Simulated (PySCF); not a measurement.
Job for PySCF: R-B3LYP/6-311+G** on Si2H6 (SMILES [SiH3][SiH3]).

```python
from pyscf import gto, scf, dft, mp
from pyscf.data.elements import chemcore

mol = gto.M(
    atom='''
    Si    0.77349540   -1.00939328    3.72370375
    Si   -0.75512089    0.76688837    3.82268105
    H     2.06809282   -0.62673224    4.33647621
    H     1.04301040   -1.40128956    2.31334981
    H     0.24234578   -2.20247750    4.42540977
    H    -0.98764606    1.11709783    5.24542501
    H    -2.04251371    0.37153299    3.20694582
    H    -0.21329072    1.95068246    3.11714462
    ''',
    basis='6-311+g**',
    charge=0, spin=0, verbose=3, max_memory=1800)
mf = dft.RKS(mol, xc='b3lyp')
mf.conv_tol = 1e-8
mf.max_cycle = 100
mf.kernel()
if not mf.converged:
    mf = mf.newton().run(mf.mo_coeff, mf.mo_occ)
```

The log:

```
converged SCF energy = -582.638377390775
```

The calculation finished and met its thresholds.

Cost: roughly 27 core-seconds.
